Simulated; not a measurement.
Geometry (Å), basis def2-TZVPD:
```xyz
11

C     -0.00558     1.06375    -0.38603
C      0.00619    -1.03716    -0.05774
C     -1.06342     0.06867     0.11782
C      1.06213     0.08115     0.12148
H     -0.01226     2.06753     0.06974
H      0.01023    -1.42530    -1.07920
H      0.00987    -1.87345     0.65675
H     -1.32708     0.11677     1.20907
H     -2.01631    -0.04999    -0.42505
H      1.32145     0.13233     1.21363
H      2.01821    -0.02629    -0.41810
```

Output of a run of the program:

```
WARN dft: RAYON_NUM_THREADS=4 ignored (pool sized by the plan → 4); use --threads N
Functional definition: r2SCANh
integrals: 0.10 GiB planned
1053 factors; their error is unknown
mean field: 1.15 GiB planned
mean field evaluation 1: about -4252.2851 eV, gradient 4.6e1 eV
mean field evaluation 2: about -4215.2086 eV, gradient 1.1e2 eV
mean field evaluation 4: about -4257.9350 eV, gradient 7.6e0 eV
mean field evaluation 8: about -4258.1015 eV, gradient 2.7e-1 eV
mean field evaluation 16: about -4258.0547 eV, gradient 6.1e-4 eV
mean field -4258.05468157 eV, -156.4806233346 hartree, gradient 3.3e-5 eV, S^2 0.000000; 0 other end points of the search recorded, 0 dependent functions left out
the calculation of the forces begins
reference -4258.05469746 eV, -156.4806239185 hartree; 16, 16 occupied and 195, 195 virtual orbitals, 1053 factors
Total energy: -4258.05469746 eV, -156.4806239185 hartree
Atom 0 at    -0.005583     1.063745    -0.386031 Å, force     0.000616    -0.149752     0.153231 eV/Å
Atom 1 at     0.006191    -1.037165    -0.057739 Å, force    -0.001012     0.160747     0.039105 eV/Å
Atom 2 at    -1.063419     0.068668     0.117818 Å, force     0.118442    -0.052410    -0.109956 eV/Å
Atom 3 at     1.062127     0.081153     0.121478 Å, force    -0.117439    -0.053796    -0.110362 eV/Å
Atom 4 at    -0.012264     2.067533     0.069738 Å, force     0.000270    -0.039722    -0.021513 eV/Å
Atom 5 at     0.010230    -1.425304    -1.079196 Å, force    -0.000207     0.035119     0.000448 eV/Å
Atom 6 at     0.009873    -1.873454     0.656751 Å, force    -0.000079     0.015417    -0.006974 eV/Å
Atom 7 at    -1.327081     0.116770     1.209066 Å, force     0.053955     0.031764     0.002075 eV/Å
Atom 8 at    -2.016310    -0.049987    -0.425047 Å, force     0.046594     0.011027     0.026109 eV/Å
Atom 9 at     1.321446     0.132326     1.213628 Å, force    -0.054331     0.031128     0.001888 eV/Å
Atom 10 at     2.018210    -0.026290    -0.418099 Å, force    -0.046810     0.010478     0.025948 eV/Å
Dipole moment:     0.002755    -0.575445     0.362814 e Å
```

Write an input that produces this run.

Several could match; the one computed here: 
Input:
```yaml
crystal:
  periodic: [false, false, false]
  atoms:
    - {symbol: C, position_ang: [-0.00558322, 1.06374512, -0.38603103]}
    - {symbol: C, position_ang: [0.00619137, -1.03716485, -0.05773859]}
    - {symbol: C, position_ang: [-1.06341923, 0.06866804, 0.11781767]}
    - {symbol: C, position_ang: [1.06212711, 0.08115274, 0.12147835]}
    - {symbol: H, position_ang: [-0.01226405, 2.06753296, 0.06973792]}
    - {symbol: H, position_ang: [0.01023035, -1.42530440, -1.07919593]}
    - {symbol: H, position_ang: [0.00987292, -1.87345395, 0.65675121]}
    - {symbol: H, position_ang: [-1.32708106, 0.11676990, 1.20906634]}
    - {symbol: H, position_ang: [-2.01630986, -0.04998724, -0.42504701]}
    - {symbol: H, position_ang: [1.32144553, 0.13232640, 1.21362771]}
    - {symbol: H, position_ang: [2.01820998, -0.02628991, -0.41809864]}
basis:
  gaussian:
    orbitals: def2-TZVPD
hamiltonian:
  xc: {name: r2SCANh}
total_charge: -1
output: {forces: true}
```
